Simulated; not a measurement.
Start from `FC1(F)CO1` and change one atom or group to get `FC1(Cl)CO1`.

PBE0-D4/def2-TZVP geometries, multiplicity 1.

```json
{"property": "size of the dipole moment (ωB97M-V/def2-TZVPP) / D", "`FC1(F)CO1`": "2.40"}
{"property": "HOMO energy (ωB97M-V/def2-TZVPP) / eV", "`FC1(F)CO1`": "-11.87"}
{"property": "LUMO energy (B3LYP/def2-TZVPP) / eV", "`FC1(F)CO1`": "0.78"}
{"property": "HOMO energy (PBE0/def2-TZVPP) / eV", "`FC1(F)CO1`": "-9.42"}
{"property": "HOMO energy (PBE/def2-TZVPP) / eV", "`FC1(F)CO1`": "-7.63"}
{"property": "HOMO energy (B3LYP/def2-TZVPP) / eV", "`FC1(F)CO1`": "-9.15"}
```

**Question.** What does the change do to each property? (Best estimate.)

**Answer.** Computed: 
```csv
property,`FC1(Cl)CO1`,shift
size of the dipole moment (ωB97M-V/def2-TZVPP) / D,2.25,-0.15
HOMO energy (ωB97M-V/def2-TZVPP) / eV,-11.23,0.64
LUMO energy (B3LYP/def2-TZVPP) / eV,0.21,-0.57
HOMO energy (PBE0/def2-TZVPP) / eV,-8.93,0.49
HOMO energy (PBE/def2-TZVPP) / eV,-7.41,0.22
HOMO energy (B3LYP/def2-TZVPP) / eV,-8.68,0.47
```

With PBE0 the HOMO rises by 0.49 eV and the LUMO falls by 0.62 eV, so the gap narrows by about 1.11 eV. PBE moves the HOMO by 0.22 eV and ωB97M-V by 0.64 eV. Dipoles are sizes alone; their direction can turn.

B3LYP here is the variant with VWN-RPA as its local correlation; programs differ in this.

Positive LUMOs are unbound, so they and the gaps depend on the basis.

Wall-clock times of runs on species here (7 atoms): PBE0-D4/def2-TZVPP single point (2 runs), 3.1 to 3.5 s each; B97M-V/def2-TZVPP single point (2 runs), 11 s each; wB97M-V/def2-TZVPP single point (2 runs), 12 to 13 s each; PBE0-D4/def2-TZVP relaxation (2 runs), 35 to 36 s each; PBE0-D4/def2-TZVP vibrational analysis, 2 min. They ran on 2 threads of Arm Neoverse V1 (where recorded). Some hosts were shared with other jobs. The program was a development build.
